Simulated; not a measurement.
A first try at a test of scalar relativity of HP (charge +1), using the DFT code, driven from Python.

`x2c.py`:
```python
import dft
import numpy as np

geometry_ang = [
    ("P", (0.0, 0.0, 0.0)),
    ("H", (0.0, 0.0, 1.485)),
]
hp = dft.Crystal.molecule()
for symbol, xyz in geometry_ang:
    hp = hp.atom(symbol, xyz)

calc = (
    hp.calculation()
    .functional("pbe0")
    .charge(1)
    .spin("collinear", total=1)
    .occupations("fermi_dirac", width=0.1)
    .forces()
)
sets = {"none": "cc-pVTZ", "scalar": "cc-pVTZ-DK"}
found = {kind: calc.basis(gaussian=basis).pseudopotentials(relativity=kind).run(threads=1).report for kind, basis in sets.items()}
for kind, each in found.items():
    dipole = 4.803205 * np.linalg.norm(each["charge_distribution"]["dipole_moment_e_ang"])
    print(f"{kind:7s} E = {each['free_energy_ev']:.4f} eV  dipole {dipole:.3f} D  largest force component {np.abs(each['forces_ev_ang']).max():.4f} eV/A")
print(f"relativity lowers the total energy by {found['none']['free_energy_ev'] - found['scalar']['free_energy_ev']:.3f} eV")
```

Output of `python x2c.py`:
```text
Traceback (most recent call last):
  File "x2c.py", line 21, in <module>
    found = {kind: calc.basis(gaussian=basis).pseudopotentials(relativity=kind).run(threads=1).report for kind, basis in sets.items()}
                   ~~~~~~~~~~~~~~~~~~~~~~~~~~~~~~~~~~~~~~~~~~~~~~~~~~~~~~~~~~~~~~~~^^^^^^^^^^^
  ...
dft.RefusalError: invalid value for `basis.gaussian`: such a run doesn't read scf.occupations; remove what it names
```
(Library frames cut from the traceback.)

Why does it end like this?

The fault: in this program a Gaussian-basis run takes no smearing. Mended:

```diff
--- before
+++ after
@@ -16,3 +16,2 @@
     .spin("collinear", total=1)
-    .occupations("fermi_dirac", width=0.1)
     .forces()
```

The mended script runs so:

```console
$ python x2c.py
none    E = -9289.4214 eV  dipole 0.719 D  largest force component 0.8568 eV/A
scalar  E = -9311.7989 eV  dipole 0.706 D  largest force component 0.8545 eV/A
relativity lowers the total energy by 22.377 eV
```

Notes:
- Total energies depend on the basis set; only differences at equal settings carry meaning.
- The geometry is a force-field or estimated start, not a minimum of this method. The basis set changes with the Hamiltonian (a set recontracted for scalar relativity), and most of the change in the total lies in the cores.
- The species is open-shell (spin multiplicity 2).
- An ion's dipole depends on the origin; the program takes it about the centre of nuclear charge.
- It ran for 1.9 s on 1 thread of Arm Neoverse V1, with other jobs on the host, peak memory 0.16 GiB.
